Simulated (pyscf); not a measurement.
Elementary routes open to H₃C–AlH–CH₃ + HO–SiH₃ in the gas phase (singlet surface):
A. H₃C–Al(CH₃)–O–SiH₃ + H₂ (Al–H, H–O broken; Al–O, H–H formed)
B. CH₄ + H₃C–AlH–O–SiH₃ (Al–C, H–O broken; C–H, Al–O formed)

PySCF, gas phase, ωB97X-D3(BJ)/def2-SVP geometries.

Task: Rank the routes by free-energy barrier at 1200 K, lowest first, for ωB97M-D3(BJ)/def2-TZVP energies (ideal gas, 1 atm, RRHO with modes under 100 cm⁻¹ raised to 100, one conformer, R ln 2 for chiral ones without a mode under 150 cm⁻¹).

Result: A (1.66 eV), B (1.82 eV)

Route A is the fastest of these, ahead of the next by 0.16 eV. The most stable products are those of B (ΔG = -1.37 eV), whose barrier is 0.16 eV higher: the kinetic and the thermodynamic product differ. At 298 K A is still the fastest. A: On the reactant side the descent ends in an adduct with a Al–O contact, 0.90 eV under the separated species and 0.47 eV under the saddle at ωB97X-D3(BJ)/def2-TZVP. B: On the reactant side the descent ends in an adduct with a Al–O contact, 0.93 eV under the separated species and 0.66 eV under the saddle at ωB97X-D3(BJ)/def2-TZVP. Only these routes are compared; each barrier is that of the saddle found, and lower ones may exist.
